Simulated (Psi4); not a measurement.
# UPBE0/def2-SVPD (density fitting, sweep point 4) run of C3H8N (SMILES [CH2]N(C)C)

Aim: a single-point energy of C3H8N. The job is set up through a Python script.

Program for the calculation: Psi4 1.11.

5 further runs of the same task are left out: 1 that didn't finish, 4 set aside as unsound or not needed.

## (1) The structure to begin with

The species is C3H8N (12 atoms), meant as a doublet with charge 0. As SMILES, `[CH2]N(C)C`. The coordinates come from a PBE0-D4/def2-TZVP relaxation. This is one conformer, not always the lowest.

Bond lengths: C1–N2 1.374 Å, N2–C3 1.439 Å, N2–C4 1.439 Å, C1–H5 1.082 Å, C1–H6 1.082 Å, C3–H7 1.101 Å, C3–H8 1.091 Å, C3–H9 1.092 Å, C4–H10 1.101 Å, C4–H11 1.091 Å, C4–H12 1.092 Å. Some angles: C1–N2–C3 117.3°, C1–N2–C4 117.3°, C3–N2–C4 114.8°, N2–C1–H5 117.0°, N2–C1–H6 117.0°, N2–C3–H7 112.3°, N2–C3–H8 109.6°, N2–C3–H9 109.9°, N2–C4–H10 112.3°, N2–C4–H11 109.6°.

## (2) The energy at UPBE0/def2-SVPD (density fitting, sweep point 4)

job.py reads:

```python
import psi4

psi4.set_memory('1600 MB')
psi4.set_num_threads(1)
psi4.core.set_output_file('c3h8n.out', False)

geom = psi4.geometry("""
0 2
C     -0.262700     1.447300    -0.284100
N      0.229200     0.184000    -0.061400
C      0.213000    -0.302300     1.292800
C     -0.033400    -0.813800    -1.064400
H     -0.119300     2.175600     0.502900
H     -0.309000     1.781800    -1.311800
H     -0.794500    -0.608900     1.614900
H      0.562700     0.480800     1.967500
H      0.880800    -1.161800     1.386600
H     -1.070600    -1.182200    -1.026100
H      0.141900    -0.392000    -2.055400
H      0.639100    -1.663700    -0.927500
symmetry c1
""")

psi4.set_options({
    'basis': 'def2-SVPD',
    'reference': 'uks',
    'scf_type': 'df',
    'scf_initial_accelerator': 'ediis',
})

E, wfn = psi4.energy('pbe0', molecule=geom, return_wfn=True)
print('E =', round(E, 9))
for k, v in sorted(psi4.core.scalar_variables().items()):
    print(f'{k:45s} {v:18.10f}')
```

Run with:

```
python job.py
```

c3h8n.out:

```text
=> Loading Basis Set <=

    Name: DEF2-SVPD
    Role: ORBITAL
    Keyword: BASIS

         ---------------------------------------------------------
                                   SCF
                              UKS Reference
                        1 Threads,   1525 MiB Core
         ---------------------------------------------------------

  ==> Geometry <==

    Molecular point group: c1
    Full point group: C1

    Geometry (in Angstrom), charge = 0, multiplicity = 2:

       Center              X                  Y                   Z               Mass
    ------------   -----------------  -----------------  -----------------  -----------------
         C           -0.299604168329     1.344380292370    -0.260404307166    12.000000000000
         N            0.192295831671     0.081080292370    -0.037704307166    14.003074004430
         C            0.176095831671    -0.405219707630     1.316495692834    12.000000000000
         C           -0.070304168329    -0.916719707630    -1.040704307166    12.000000000000
         H           -0.156204168329     2.072680292370     0.526595692834     1.007825032230
         H           -0.345904168329     1.678880292370    -1.288104307166     1.007825032230
         H           -0.831404168329    -0.711819707630     1.638595692834     1.007825032230
         H            0.525795831671     0.377880292370     1.991195692834     1.007825032230
         H            0.843895831671    -1.264719707630     1.410295692834     1.007825032230
         H           -1.107504168329    -1.285119707630    -1.002404307166     1.007825032230
         H            0.104995831671    -0.494919707630    -2.031704307166     1.007825032230
         H            0.602195831671    -1.766619707630    -0.903804307166     1.007825032230

  Running in c1 symmetry.

  Rotational constants: A =      0.31892  B =      0.30010  C =      0.16667 [cm^-1]
  Rotational constants: A =   9560.96095  B =   8996.83104  C =   4996.54400 [MHz]
  Nuclear repulsion =  131.132713494840743

  Charge       = 0
  Multiplicity = 2
  Electrons    = 33
  Nalpha       = 17
  Nbeta        = 16

  ==> Algorithm <==

  SCF Algorithm Type is DF.
  DIIS enabled.
  MOM disabled.
  Fractional occupation disabled.
  Guess Type is SAD.
  Energy threshold   = 1.00e-06
  Density threshold  = 1.00e-06
  Integral threshold = 1.00e-12

  ==> Primary Basis <==

  Basis Set: DEF2-SVPD
    Blend: DEF2-SVPD
    Number of shells: 64
    Number of basis functions: 144
    Number of Cartesian functions: 152
    Spherical Harmonics?: true
    Max angular momentum: 2

  ==> DFT Potential <==

   => LibXC <=

    Version 7.1.2

   => Composite Functional: PBE0 <=

    PBE0 Hyb-GGA Exchange-Correlation Functional

    Deriv               =              1
    GGA                 =           TRUE
    Meta                =          FALSE

    Exchange Hybrid     =           TRUE
    MP2 Hybrid          =          FALSE

   => Exchange Functionals <=

    0.7500   Perdew, Burke & Ernzerhof

   => Exact (HF) Exchange <=

    0.2500               HF

   => Correlation Functionals <=

    1.0000   Perdew, Burke & Ernzerhof

   => LibXC Density Thresholds  <==

    XC_HYB_GGA_XC_PBEH:  1.00E-15

   => Molecular Quadrature <=

    Radial Scheme          =       TREUTLER
    Pruning Scheme         =           NONE
    Nuclear Scheme         =       TREUTLER

    Blocking Scheme        =         OCTREE
    BS radius alpha        =              1
    Pruning alpha          =              1
    Radial Points          =             75
    Spherical Points       =            302
    Total Points           =         257566
    Total Blocks           =           1958
    Max Points             =            256
    Max Functions          =            144
    Weights Tolerance      =       1.00E-15

   => Loading Basis Set <=

    Name: (DEF2-SVPD AUX)
    Role: JKFIT
    Keyword: DF_BASIS_SCF

  ==> Integral Setup <==

  DFHelper Memory: AOs need 0.075 GiB; user supplied 0.136 GiB.
  SCF_SUBTYPE=INCORE selected. In-core MEM_DF algorithm will be used.
  Using in-core AOs.

  ==> MemDFJK: Density-Fitted J/K Matrices <==

    J tasked:                   Yes
    K tasked:                   Yes
    wK tasked:                   No
    Memory [MiB]:               139
    Algorithm:                 Core
    Schwarz Cutoff:           1E-12
    Mask sparsity (%):       0.0386
    Fitting Condition:        1E-10

   => Auxiliary Basis Set <=

  Basis Set: (DEF2-SVPD AUX)
    Blend: DEF2-UNIVERSAL-JKFIT
    Number of shells: 148
    Number of basis functions: 446
    Number of Cartesian functions: 520
    Spherical Harmonics?: true
    Max angular momentum: 4

  Cached 100.0% of DFT collocation blocks in 0.982 [GiB].

  Minimum eigenvalue in the overlap matrix is 1.3170517931E-04.
  Reciprocal condition number of the overlap matrix is 1.1770481888E-05.
    Using symmetric orthogonalization.

  ==> Pre-Iterations <==

  SCF Guess: Superposition of Atomic Densities via on-the-fly atomic UHF (no occupation information).

   -------------------------
    Irrep   Nso     Nmo
   -------------------------
     A        144     144
   -------------------------
    Total     144     144
   -------------------------

  ==> Iterations <==

                           Total Energy        Delta E     RMS |[F,P]|

   @DF-UKS iter SAD:  -173.01537324037059   -1.73015e+02   0.00000e+00
   @DF-UKS iter   1:  -173.21838116933250   -2.03008e-01   4.83618e-03 DIIS/EDIIS
   @DF-UKS iter   2:  -173.14191413336457    7.64670e-02   5.42183e-03 DIIS/EDIIS
   @DF-UKS iter   3:  -173.48364568127141   -3.41732e-01   8.63813e-04 DIIS/EDIIS
   @DF-UKS iter   4:  -173.48955302444088   -5.90734e-03   2.69018e-04 DIIS/EDIIS
   @DF-UKS iter   5:  -173.49023370004383   -6.80676e-04   7.17657e-05 DIIS
   @DF-UKS iter   6:  -173.49028651174814   -5.28117e-05   2.50091e-05 DIIS
   @DF-UKS iter   7:  -173.49029688698428   -1.03752e-05   1.17441e-05 DIIS
   @DF-UKS iter   8:  -173.49029969502698   -2.80804e-06   3.44276e-06 DIIS
   @DF-UKS iter   9:  -173.49029996578480   -2.70758e-07   9.44185e-07 DIIS
  Energy and wave function converged.

  ==> Post-Iterations <==

   Electrons on quadrature grid:
      Nalpha   =   17.0000114973 ; deviation = 1.150e-05
      Nbeta    =   16.0000091297 ; deviation = 9.130e-06
      Ntotal   =   33.0000206270 ; deviation = 2.063e-05

   @Spin Contamination Metric:   4.383258289E-03
   @S^2 Expected:                7.500000000E-01
   @S^2 Observed:                7.543832583E-01
   @S   Expected:                5.000000000E-01
   @S   Observed:                5.000000000E-01

    Orbital Energies [Eh]
    ---------------------

    Alpha Occupied:

       1A    -14.417608     2A    -10.258580     3A    -10.258561
       4A    -10.235247     5A     -0.967877     6A     -0.737007
       7A     -0.722712     8A     -0.596329     9A     -0.501799
      10A     -0.495254    11A     -0.482725    12A     -0.413027
      13A     -0.401878    14A     -0.391785    15A     -0.387467
      16A     -0.313870    17A     -0.151364

    Alpha Virtual:

      18A      0.026811    19A      0.060079    20A      0.067208
      21A      0.099288    22A      0.105461    23A      0.105956
      24A      0.112821    25A      0.130980    26A      0.140114
      27A      0.148579    28A      0.162230    29A      0.176324
      30A      0.187702    31A      0.192092    32A      0.208000
      33A      0.224264    34A      0.228886    35A      0.251507
      36A      0.277643    37A      0.298715    38A      0.306570
      39A      0.309167    40A      0.317162    41A      0.318433
      42A      0.326774    43A      0.345253    44A      0.350780
      45A      0.360458    46A      0.361492    47A      0.381601
      48A      0.385671    49A      0.387492    50A      0.402214
      51A      0.405917    52A      0.407625    53A      0.420376
      54A      0.438489    55A      0.442671    56A      0.455594
      57A      0.459571    58A      0.476172    59A      0.480411
      60A      0.498461    61A      0.518825    62A      0.521644
      63A      0.531152    64A      0.533992    65A      0.545206
      66A      0.554709    67A      0.563937    68A      0.580136
      69A      0.635393    70A      0.645895    71A      0.653388
      72A      0.667485    73A      0.678581    74A      0.768177
      75A      0.777070    76A      0.825066    77A      0.826333
      78A      0.859524    79A      0.869490    80A      0.883677
      81A      0.919625    82A      0.957995    83A      0.962954
      84A      0.979326    85A      1.024494    86A      1.026173
      87A      1.034361    88A      1.064225    89A      1.085801
      90A      1.089041    91A      1.172273    92A      1.222067
      93A      1.250318    94A      1.298043    95A      1.348644
      96A      1.367416    97A      1.398056    98A      1.561908
      99A      1.569293   100A      1.604641   101A      1.607035
     102A      1.657608   103A      1.679019   104A      1.690578
     105A      1.719969   106A      1.749761   107A      1.792104
     108A      1.794574   109A      1.817060   110A      1.867850
     111A      1.966806   112A      1.988811   113A      1.991799
     114A      2.016490   115A      2.046093   116A      2.062766
     117A      2.080152   118A      2.099204   119A      2.108533
     120A      2.149387   121A      2.247949   122A      2.251939
     123A      2.263839   124A      2.359102   125A      2.360729
     126A      2.390810   127A      2.429172   128A      2.439282
     129A      2.549388   130A      2.571643   131A      2.593002
     132A      2.726335   133A      2.760035   134A      2.775226
     135A      2.799126   136A      2.967498   137A      3.018900
     138A      3.067357   139A      3.080279   140A      3.097392
     141A      3.211479   142A      3.213169   143A      3.306523
     144A      3.365055

    Beta Occupied:

       1A    -14.411860     2A    -10.258728     3A    -10.258709
       4A    -10.223452     5A     -0.956548     6A     -0.735813
       7A     -0.709379     8A     -0.582721     9A     -0.498072
      10A     -0.486050    11A     -0.470803    12A     -0.411359
      13A     -0.399016    14A     -0.390448    15A     -0.381416
      16A     -0.269750

    Beta Virtual:

      17A     -0.011944    18A      0.030888    19A      0.061582
      20A      0.072567    21A      0.100810    22A      0.108083
      23A      0.110145    24A      0.118949    25A      0.133832
      26A      0.142815    27A      0.157518    28A      0.165124
      29A      0.178016    30A      0.190450    31A      0.203868
      32A      0.216984    33A      0.224749    34A      0.233406
      35A      0.263261    36A      0.281243    37A      0.302891
      38A      0.310139    39A      0.314852    40A      0.319846
      41A      0.322793    42A      0.332110    43A      0.348581
      44A      0.355770    45A      0.364400    46A      0.364421
      47A      0.386795    48A      0.386905    49A      0.393780
      50A      0.404019    51A      0.406567    52A      0.413291
      53A      0.427450    54A      0.443426    55A      0.453369
      56A      0.459770    57A      0.462425    58A      0.481798
      59A      0.486594    60A      0.501973    61A      0.523915
      62A      0.525305    63A      0.536406    64A      0.536621
      65A      0.548198    66A      0.557666    67A      0.570389
      68A      0.582591    69A      0.638683    70A      0.657255
      71A      0.660027    72A      0.673619    73A      0.681805
      74A      0.771421    75A      0.788687    76A      0.829491
      77A      0.860214    78A      0.864589    79A      0.873210
      80A      0.889912    81A      0.927011    82A      0.964403
      83A      0.965085    84A      0.981652    85A      1.026981
      86A      1.027010    87A      1.041263    88A      1.068793
      89A      1.092037    90A      1.096359    91A      1.173549
      92A      1.230074    93A      1.257693    94A      1.299757
      95A      1.355619    96A      1.383216    97A      1.409508
      98A      1.566626    99A      1.573953   100A      1.609116
     101A      1.611091   102A      1.664850   103A      1.683706
     104A      1.692719   105A      1.724230   106A      1.763343
     107A      1.796583   108A      1.800428   109A      1.817774
     110A      1.875000   111A      1.971712   112A      1.993093
     113A      1.994062   114A      2.017740   115A      2.052718
     116A      2.063890   117A      2.092753   118A      2.111559
     119A      2.119143   120A      2.152571   121A      2.255049
     122A      2.258330   123A      2.279109   124A      2.367091
     125A      2.368125   126A      2.414576   127A      2.436746
     128A      2.442801   129A      2.555245   130A      2.574509
     131A      2.597855   132A      2.736312   133A      2.764903
     134A      2.781496   135A      2.809367   136A      2.975851
     137A      3.022054   138A      3.080304   139A      3.082946
     140A      3.099523   141A      3.217042   142A      3.217770
     143A      3.313276   144A      3.370379

    Final Occupation by Irrep:
              A
    DOCC [    16 ]
    SOCC [     1 ]
    NA   [    17 ]
    NB   [    16 ]

  @DF-UKS Final Energy:  -173.49029996578480

   => Energetics <=

    Nuclear Repulsion Energy =            131.1327134948407434
    One-Electron Energy =                -492.0164180556779456
    Two-Electron Energy =                 207.0715877554442557
    DFT Exchange-Correlation Energy =     -19.6781831603918604
    Empirical Dispersion Energy =           0.0000000000000000
    VV10 Nonlocal Energy =                  0.0000000000000000
    Total Energy =                       -173.4902999657848000

  UHF NO Occupations:
  HONO-2 :   15  A 1.9994790
  HONO-1 :   16  A 1.9986427
  HONO-0 :   17  A 1.0000000
  LUNO+0 :   18  A 0.0013573
  LUNO+1 :   19  A 0.0005210
  LUNO+2 :   20  A 0.0001217
  LUNO+3 :   21  A 0.0000935

Computation Completed

Properties will be evaluated at   0.000000,   0.000000,   0.000000 [a0]

Properties computed using the SCF density matrix

 Multipole Moments:

 ------------------------------------------------------------------------------------
     Multipole            Electronic (a.u.)      Nuclear  (a.u.)        Total (a.u.)
 ------------------------------------------------------------------------------------

 L = 1.  Multiply by 2.5417464519 to convert [e a0] to [Debye]
 Dipole X            :          0.4999041           -0.3419224            0.1579817
 Dipole Y            :          0.8773528           -1.3068408           -0.4294880
 Dipole Z            :         -0.2427933            0.3194731            0.0766798
 Magnitude           :                                                    0.4640021

 ------------------------------------------------------------------------------------

	total time  =         13 seconds =       0.22 minutes
```

On the terminal:

```text
E = -173.490299966
CURRENT ENERGY                                   -173.4902999658
CURRENT REFERENCE ENERGY                         -173.4902999658
DD SOLVATION ENERGY                                 0.0000000000
DFT FUNCTIONAL TOTAL ENERGY                      -173.4902999658
DFT TOTAL ENERGY                                 -173.4902999658
DFT VV10 ENERGY                                     0.0000000000
DFT XC ENERGY                                     -19.6781831604
GRID ELECTRONS ALPHA                               17.0000114973
GRID ELECTRONS BETA                                16.0000091297
GRID ELECTRONS TOTAL                               33.0000206270
NUCLEAR REPULSION ENERGY                          131.1327134948
ONE-ELECTRON ENERGY                              -492.0164180557
PCM POLARIZATION ENERGY                             0.0000000000
PE ENERGY                                           0.0000000000
SCF ITERATION ENERGY                             -173.4902999658
SCF ITERATIONS                                      9.0000000000
SCF TOTAL ENERGY                                 -173.4902999658
TWO-ELECTRON ENERGY                               207.0715877554
XC GRID RADIAL POINTS                              75.0000000000
XC GRID SPHERICAL POINTS                          302.0000000000
XC GRID TOTAL POINTS                           257566.0000000000
```

It took 14 s on 1 thread of Intel Xeon 6975P-C (Granite Rapids), shared host; peak memory 1.3 GiB.

## (3) Summary of results

At UPBE0/def2-SVPD (density fitting, sweep point 4):

| quantity | value |
| --- | --- |
| total energy | -173.49030 Eh |
| dipole moment | 1.18 D |
| HOMO energy (highest over α and β) | -4.12 eV |
| LUMO energy (lowest over α and β) | -0.33 eV |
| ⟨S²⟩ | 0.754 |
